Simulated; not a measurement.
Geometry (Å), basis def2-TZVPD:
```xyz
8

O      0.39959     1.19705     0.49063
C      0.16077     0.04987     0.01460
N      0.99490    -0.87693    -0.41155
C     -1.32752    -0.33679    -0.08884
H     -1.84872     0.39582    -0.71353
H     -1.46284    -1.33583    -0.50634
H     -1.78317    -0.28964     0.90551
H      1.93419    -0.48672    -0.28437
```

Output of a run of the program:

```
Functional definition: wB97X-V
integrals: 0.10 GiB planned
915 factors; their error is unknown
integrals: 0.14 GiB planned
329 factors; integrals over basis functions are off by at most 1.8e-5 eV
mean field: 1.11 GiB planned
mean field evaluation 1: about -5674.3160 eV, gradient 4.0e1 eV
mean field evaluation 2: about -5674.7041 eV, gradient 4.2e1 eV
mean field evaluation 4: about -5677.5505 eV, gradient 1.6e0 eV
mean field evaluation 8: about -5677.5637 eV, gradient 4.9e-2 eV
mean field evaluation 16: about -5677.5557 eV, gradient 1.1e-4 eV
mean field -5677.55569056 eV, -208.6463232426 hartree, gradient 3.6e-5 eV, S^2 0.000000; 0 other end points of the search recorded, 0 dependent functions left out
the calculation of the forces begins
reference -5677.55568823 eV, -208.6463231572 hartree; 16, 16 occupied and 171, 171 virtual orbitals, 915 factors
Total energy: -5677.55568823 eV, -208.6463231572 hartree
Atom 0 at     0.399586     1.197052     0.490627 Å, force     0.065150     0.015945     0.004113 eV/Å
Atom 1 at     0.160772     0.049868     0.014604 Å, force    -0.189522    -0.164126    -0.061814 eV/Å
Atom 2 at     0.994903    -0.876933    -0.411550 Å, force     0.086334     0.114637     0.045039 eV/Å
Atom 3 at    -1.327518    -0.336785    -0.088844 Å, force     0.072337     0.070944     0.027107 eV/Å
Atom 4 at    -1.848717     0.395817    -0.713526 Å, force    -0.009663     0.043354    -0.037274 eV/Å
Atom 5 at    -1.462835    -1.335831    -0.506339 Å, force     0.024418    -0.059782    -0.026299 eV/Å
Atom 6 at    -1.783173    -0.289644     0.905508 Å, force    -0.005822     0.003185     0.057605 eV/Å
Atom 7 at     1.934188    -0.486724    -0.284370 Å, force    -0.043231    -0.024157    -0.008477 eV/Å
Dipole moment:    -0.500481    -0.106906    -0.025000 e Å
```

### Question
Write an input that produces this run.

### Answer
One answer among several that fit: 
Input:
```yaml
crystal:
  periodic: [false, false, false]
  atoms:
    - {symbol: O, position_ang: [0.39958647, 1.19705172, 0.49062668]}
    - {symbol: C, position_ang: [0.16077201, 0.04986817, 0.01460440]}
    - {symbol: N, position_ang: [0.99490316, -0.87693290, -0.41154964]}
    - {symbol: C, position_ang: [-1.32751809, -0.33678506, -0.08884436]}
    - {symbol: H, position_ang: [-1.84871721, 0.39581689, -0.71352551]}
    - {symbol: H, position_ang: [-1.46283536, -1.33583130, -0.50633873]}
    - {symbol: H, position_ang: [-1.78317322, -0.28964351, 0.90550806]}
    - {symbol: H, position_ang: [1.93418841, -0.48672424, -0.28437002]}
basis:
  gaussian:
    orbitals: def2-TZVPD
hamiltonian:
  xc: {name: wB97X-V}
total_charge: -1
output: {forces: true}
```
